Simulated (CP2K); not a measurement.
# revPBE-D3(BJ)/TZV2P-MOLOPT-PBE-GTH (core potential) run of SiNH4F (SMILES N[SiH2]F), part 2 of 2

CP2K 2026.2.

### Step 3. The distorted shape, same level

Input file gas.inp:

```
&GLOBAL
   PROJECT_NAME gas
   RUN_TYPE ENERGY
   PRINT_LEVEL MEDIUM
&END GLOBAL

&FORCE_EVAL
   METHOD Quickstep
   &DFT
      BASIS_SET_FILE_NAME BASIS_MOLOPT_UZH
      POTENTIAL_FILE_NAME POTENTIAL_UZH
      &QS
         METHOD GPW
         EPS_DEFAULT 1.0E-10
      &END QS
      &MGRID
         CUTOFF 400
         REL_CUTOFF 50
         NGRIDS 4
      &END MGRID
      &POISSON
         PERIODIC NONE
         POISSON_SOLVER MULTIPOLE
      &END POISSON
      &SCF
         SCF_GUESS ATOMIC
         EPS_SCF 1.0E-06
         MAX_SCF 80
         ADDED_MOS 3
         &DIAGONALIZATION
            ALGORITHM STANDARD
         &END DIAGONALIZATION
         &MIXING
            METHOD PULAY_MIXING
            ALPHA 0.2
            NBUFFER 4
         &END MIXING
      &END SCF
      &XC
         &XC_FUNCTIONAL
            &PBE
               PARAMETRIZATION REVPBE
            &END PBE
         &END XC_FUNCTIONAL
         &VDW_POTENTIAL
            POTENTIAL_TYPE PAIR_POTENTIAL
            &PAIR_POTENTIAL
               TYPE DFTD3(BJ)
               PARAMETER_FILE_NAME dftd3.dat
               REFERENCE_FUNCTIONAL revPBE
               R_CUTOFF 15
            &END PAIR_POTENTIAL
         &END VDW_POTENTIAL
      &END XC
      &PRINT
         &MOMENTS
            PERIODIC F
            REFERENCE COM
            MAX_MOMENT 1
         &END MOMENTS
         &MO ON
            ENERGIES T
            OCCUPATION_NUMBERS T
            NDIGITS 6
            &EACH
               QS_SCF 0
            &END EACH
            ADD_LAST NUMERIC
         &END MO
         &HIRSHFELD OFF
         &END HIRSHFELD
      &END PRINT
   &END DFT
   &SUBSYS
      &CELL
         ABC 10.7 9.3 10.2
         PERIODIC NONE
      &END CELL
      &COORD
         N      4.672997     5.477850     4.466250
         Si     5.965597     5.023150     5.464850
         F      5.949597     3.484950     5.921250
         H      4.647897     5.243950     3.487850
         H      3.476102     5.704697     4.943084
         H      5.890398     5.815050     6.712150
         H      7.223898     5.206850     4.709150
      &END COORD
      &KIND N
         BASIS_SET TZV2P-MOLOPT-PBE-GTH-q5
         POTENTIAL GTH-PBE-q5
      &END KIND
      &KIND Si
         BASIS_SET TZV2P-MOLOPT-PBE-GTH-q4
         POTENTIAL GTH-PBE-q4
      &END KIND
      &KIND F
         BASIS_SET TZV2P-MOLOPT-PBE-GTH-q7
         POTENTIAL GTH-PBE-q7
      &END KIND
      &KIND H
         BASIS_SET TZV2P-MOLOPT-PBE-GTH-q1
         POTENTIAL GTH-PBE-q1
      &END KIND
   &END SUBSYS
&END FORCE_EVAL
```

Run with:

```
OMP_NUM_THREADS=1 cp2k.psmp gas.inp > gas.out
```

Standard output:

```text
CP2K| version string:                                       CP2K version 2026.2
 CP2K| Input file name                                                   gas.inp

 GLOBAL| Basis set file name                                    BASIS_MOLOPT_UZH
 GLOBAL| Potential file name                                       POTENTIAL_UZH
 GLOBAL| Coordinate file name                                      __STD_INPUT__
 GLOBAL| Method name                                                        CP2K
 GLOBAL| Project name                                                        gas
 GLOBAL| Run type                                                         ENERGY
 GLOBAL| FFT library                                                       FFTW3
 GLOBAL| Diagonalization library                                       ScaLAPACK
 GLOBAL| Global print level                                               MEDIUM
 GLOBAL| Total number of message passing processes                             1
 GLOBAL| Number of threads for this process                                    1
 GLOBAL| CPU model name                                                  UNKNOWN

 CELL| Volume [angstrom^3]:                                          1015.002000
 CELL| Vector a [angstrom]:      10.700     0.000     0.000   |a| =    10.700000
 CELL| Vector b [angstrom]:       0.000     9.300     0.000   |b| =     9.300000
 CELL| Vector c [angstrom]:       0.000     0.000    10.200   |c| =    10.200000
 CELL| Angle (b,c), alpha [degree]:                                    90.000000
 CELL| Angle (a,c), beta  [degree]:                                    90.000000
 CELL| Angle (a,b), gamma [degree]:                                    90.000000
 CELL| Numerically orthorhombic:                                             YES
 CELL| Periodicity                                                          NONE

 GENERATE|  Preliminary Number of Bonds generated:                             0
 GENERATE|  Achieved consistency in connectivity generation.

 PW_GRID| Information for grid number                                          1
 PW_GRID| Cutoff [a.u.]                                                     27.8
 PW_GRID| spherical cutoff:                                                   NO
 PW_GRID|   Bounds   1              0      49                Points:          50
 PW_GRID|   Bounds   2              0      49                Points:          50
 PW_GRID|   Bounds   3              0      49                Points:          50
 PW_GRID| Volume element (a.u.^3)  0.5480E-01     Volume (a.u.^3)      6849.5731
 PW_GRID| Grid span                                                    HALFSPACE

 DFT| Spin restricted Kohn-Sham (RKS) calculation                            RKS
 DFT| Multiplicity                                                             1
 DFT| Number of spin states                                                    1
 DFT| Charge                                                                   0
 DFT| Self-interaction correction (SIC)                                       NO
 DFT| Cutoffs: density                                              1.000000E-10
 DFT|          gradient                                             1.000000E-10
 DFT|          tau                                                  1.000000E-10
 DFT|          cutoff_smoothing_range                               0.000000E+00
 DFT| XC density smoothing                                                  NONE
 DFT| XC derivatives                                                          PW

 FUNCTIONAL| PBE:

 vdW POTENTIAL|                                                   Pair Potential
 vdW POTENTIAL|          DFT-D3 (Version 3.1)
 vdW POTENTIAL|          Potential Form: S. Grimme et al, JCP 132: 154104 (2010)
 vdW POTENTIAL|          BJ Damping: S. Grimme et al, JCC 32: 1456 (2011)
 vdW POTENTIAL|          Cutoff Radius [Bohr]:                             28.35
 vdW POTENTIAL|          s6 Scaling Factor:                               1.0000
 vdW POTENTIAL|          a1 Damping Factor:                               0.5238
 vdW POTENTIAL|          s8 Scaling Factor:                               2.3550
 vdW POTENTIAL|          a2 Damping Factor:                               3.5016
 vdW POTENTIAL|          Cutoff for CN calculation:                   0.1000E-05

 QS| Method:                                                                 GPW
 QS| Density plane wave grid type                        NON-SPHERICAL FULLSPACE
 QS| Number of grid levels:                                                    4
 QS| Density cutoff [a.u.]:                                                200.0
 QS| Multi grid cutoff [a.u.]: 1) grid level                               200.0
 QS|                           2) grid level                                66.7
 QS|                           3) grid level                                22.2
 QS|                           4) grid level                                 7.4
 QS| Grid level progression factor:                                          3.0
 QS| Relative density cutoff [a.u.]:                                        25.0
 QS| Interaction thresholds: eps_pgf_orb:                                1.0E-05
 QS|                         eps_filter_matrix:                          0.0E+00
 QS|                         eps_core_charge:                            1.0E-12
 QS|                         eps_rho_gspace:                             1.0E-10
 QS|                         eps_rho_rspace:                             1.0E-10
 QS|                         eps_gvg_rspace:                             1.0E-05
 QS|                         eps_ppl:                                    1.0E-02
[... 161 lines left out ...]
  Step     Update method      Time    Convergence         Total energy    Change
[... 1 line left out ...]
  Decoupling Energy:                                               0.0000026855
[... 1 line left out ...]
  Decoupling Energy:                                               0.0000111064
[... 1 line left out ...]
  Decoupling Energy:                                               0.0000855954
[... 1 line left out ...]
  Decoupling Energy:                                               0.0001220107
[... 1 line left out ...]
  Decoupling Energy:                                               0.0001371127
[... 1 line left out ...]
  Decoupling Energy:                                               0.0001515545
[... 1 line left out ...]
  Decoupling Energy:                                               0.0001712778
[... 1 line left out ...]
  Decoupling Energy:                                               0.0001814525
[... 1 line left out ...]
  Decoupling Energy:                                               0.0001859516
[... 1 line left out ...]
  Decoupling Energy:                                               0.0001861820
[... 1 line left out ...]
  Decoupling Energy:                                               0.0001883574
[... 1 line left out ...]
  Decoupling Energy:                                               0.0001892040
[... 1 line left out ...]
  Decoupling Energy:                                               0.0001891735
[... 1 line left out ...]
  Decoupling Energy:                                               0.0001892476
[... 1 line left out ...]
  Decoupling Energy:                                               0.0001892783
[... 1 line left out ...]
  Decoupling Energy:                                               0.0001892584
[... 1 line left out ...]
  Decoupling Energy:                                               0.0001892512
[... 1 line left out ...]
  Decoupling Energy:                                               0.0001892474
[... 1 line left out ...]
  Decoupling Energy:                                               0.0001892388
[... 1 line left out ...]
  Decoupling Energy:                                               0.0001892354
[... 1 line left out ...]
  Decoupling Energy:                                               0.0001892319
[... 1 line left out ...]
  Decoupling Energy:                                               0.0001892294
[... 1 line left out ...]
  Decoupling Energy:                                               0.0001892287
[... 2 lines left out ...]
  *** SCF run converged in    23 steps ***

  Electronic density on regular grids:        -20.0000000197       -0.0000000197
  Core density on regular grids:               19.9999999987       -0.0000000013
  Total charge density on r-space grids:       -0.0000000210
  Total charge density g-space grids:          -0.0000000210

  Overlap energy of the core charge distribution:               0.00000014997775
  Self energy of the core charge distribution:               -105.08440040407739
  Core Hamiltonian energy:                                     29.62656775343248
  Hartree energy:                                              44.75180138819627
  Exchange-correlation energy:                                 -9.88492210374617
  Dispersion energy:                                           -0.00950324614878

  Total energy:                                               -40.60045646236583

 MO| EIGENVALUES AND OCCUPATION NUMBERS
 MO|
 MO|  Index      Eigenvalue [a.u.]        Eigenvalue [eV]             Occupation
 MO|      1              -1.072206             -29.176216               2.000000
 MO|      2              -0.760525             -20.694936               2.000000
 MO|      3              -0.494672             -13.460719               2.000000
[... 9 lines of this table left out ...]
 MO|     13               0.024119               0.656316               0.000000
 MO| Sum:                                                              20.000000
 MO| E(Fermi):           -0.239355 a.u.         -6.513185 eV
 MO| Band gap:            0.188512 a.u.          5.129665 eV

 !-----------------------------------------------------------------------------!
                     Mulliken Population Analysis

 #  Atom  Element  Kind  Atomic population                           Net charge
       1     N        1          5.418851                             -0.418851
       2     Si       2          3.335552                              0.664448
       3     F        3          7.363462                             -0.363462
       4     H        4          0.932457                              0.067543
       5     H        4          0.767267                              0.232733
       6     H        4          1.091636                             -0.091636
       7     H        4          1.090775                             -0.090775
 # Total charge                             20.000000                  0.000000

 !-----------------------------------------------------------------------------!

 ELECTRIC/MAGNETIC MOMENTS
  Reference Point [Bohr]             10.66239890      8.88411123     10.11409679
  Charges
    Electronic=    -20.00000000    Core=    20.00000000    Total=     0.00000000
  Dipoles are based on the traditional operator.
  Dipole moment [Debye]
    X= -0.1302302E+01 Y=  0.1070768E+01 Z= -0.1054951E+01  Total=      1.9888325

 ENERGY| Total FORCE_EVAL ( QS ) energy [hartree]            -40.600456462365827

 MEMORY| Estimated peak process memory [MiB]                                1182

 -------------------------------------------------------------------------------
 ----                             MULTIGRID INFO                            ----
 -------------------------------------------------------------------------------
 count for grid        1:          49557          cutoff [a.u.]          200.00
 count for grid        2:          25308          cutoff [a.u.]           66.67
 count for grid        3:          18540          cutoff [a.u.]           22.22
 count for grid        4:           5150          cutoff [a.u.]            7.41
 total gridlevel count  :          98555

 -------------------------------------------------------------------------------
 -                                                                             -
 -                                T I M I N G                                  -
 -                                                                             -
 -------------------------------------------------------------------------------
 SUBROUTINE                       CALLS  ASD         SELF TIME        TOTAL TIME
                                MAXIMUM       AVERAGE  MAXIMUM  AVERAGE  MAXIMUM
 CP2K                                 1  1.0    0.113    0.113   34.046   34.046
 qs_energies                          1  2.0    0.000    0.000   33.364   33.364
 scf_env_do_scf                       1  3.0    0.000    0.000   32.806   32.806
 scf_env_do_scf_inner_loop           23  4.0    0.002    0.002   32.806   32.806
 qs_ks_update_qs_env                 23  5.0    0.000    0.000   26.604   26.604
 rebuild_ks_matrix                   23  6.0    0.000    0.000   26.602   26.602
 qs_ks_build_kohn_sham_matrix        23  7.0    0.003    0.003   26.602   26.602
 qs_vxc_create                       23  8.0    0.000    0.000   21.148   21.148
 xc_vxc_pw_create                    23  9.0    0.218    0.218   21.147   21.147
 fft_wrap_pw1pw2                    419 10.1    0.007    0.007   16.947   16.947
 fft_wrap_pw1pw2_200                278 11.4    0.098    0.098   16.387   16.387
 xc_rho_set_and_dset_create          23 10.0    0.148    0.148   14.160   14.160
 fft3d_s                            420 12.1   10.760   10.760   10.769   10.769
 xc_functional_eval                  23 11.0    0.000    0.000   10.258   10.258
 pbe_lda_eval                        23 12.0   10.258   10.258   10.258   10.258
 -------------------------------------------------------------------------------

 -------------------------------------------------------------------------------
```

Run time: 35 s. Hardware: 1 thread of Arm Neoverse V1, shared host; peak memory 1.2 GiB.

### Step 4. Results

The summary covers parts 1 to 2.

At revPBE-D3(BJ)/TZV2P-MOLOPT-PBE-GTH (core potential):

```
                                                         quantity          value
                                        first shape: total energy   -40.64011 Eh
                                       first shape: dipole moment         1.93 D
                                         first shape: HOMO energy       -6.64 eV
                                         first shape: LUMO energy       -0.26 eV
                                       first shape: HOMO–LUMO gap        6.38 eV
                                   first shape: dispersion energy  -24.76 kJ/mol
                                    distorted shape: total energy   -40.60046 Eh
                                   distorted shape: dipole moment         1.99 D
                                     distorted shape: HOMO energy       -6.51 eV
                                     distorted shape: LUMO energy       -1.38 eV
                                   distorted shape: HOMO–LUMO gap        5.13 eV
                               distorted shape: dispersion energy  -24.95 kJ/mol
energy change with the N1–H5 bond stretched from 1.006 to 1.308 Å       1.079 eV
```

In words: With the N1–H5 bond stretched from 1.006 to 1.308 Å the energy rises by 1.08 eV (104 kJ/mol). The first shape isn't relaxed at this level, so the change isn't measured from a minimum.
